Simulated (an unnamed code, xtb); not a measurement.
One start relaxed at several levels (xtb for GFN2-xTB, else the unnamed code in def2-TZVP; the unnamed code runs unrestricted): [acetaldehyde]+ (intended: bonds 1 C–C, 4 C–H, 1 C–O), positions of C2 and O3 exchanged.

```xyz
7

C      0.0063    -0.5782     0.2879
C      0.7579     1.0755    -1.2781
O      0.0155     0.7509    -0.3968
H     -0.9731    -1.0374     0.1671
H      0.1719    -0.4340     1.3540
H      0.7743    -1.2281    -0.1225
H     -0.7527     1.4514    -0.0117
```
Charge +1, spin multiplicity 2.

Bonds are judged by distance (1.2 times the sum of covalent radii, 1.32 for bridging hydrogen, 1.5 where pieces are held stiffly; atoms across a flat four-ring of two O, N, S or halogen bridges, and doubly bridged s-block atoms, are not joined).

The multiplicity alone is fixed; the levels may sit in different spatial states.

```tsv
level	first stationary point	lowering from it (kcal/mol)	final structure	point group	C–O bonds (Å)	C–H bonds (Å)	O–H bonds (Å)	lowest mode (cm⁻¹)	rough cost (core-s, shared machine)
GFN2-xTB	minimum	0.0	lost C–C, C–H; formed C–O, O–H (bonds: 3 C–H, 2 C–O, 1 H–O)	Cs	1.237 to 1.485	1.091 to 1.092	1.005	164	-
PBE0-D3(BJ)	minimum	0.0	lost C–C, C–H; formed C–O, O–H (bonds: 3 C–H, 2 C–O, 1 H–O)	Cs	1.329 to 1.550	1.087	0.988	131	100
```

GFN2-xTB: Another start of this set ends 82.2 kcal/mol lower at this level (the intended structure, bonds 1 C–C, 4 C–H, 1 C–O; Cs).
GFN2-xTB: This xTB method has no spin polarisation; the multiplicity only sets the occupations.
PBE0-D3(BJ): Another start of this set ends 80.7 kcal/mol lower at this level (the intended structure, bonds 1 C–C, 4 C–H, 1 C–O; Cs).
PBE0-D3(BJ): At the end point <S²> = 0.76.
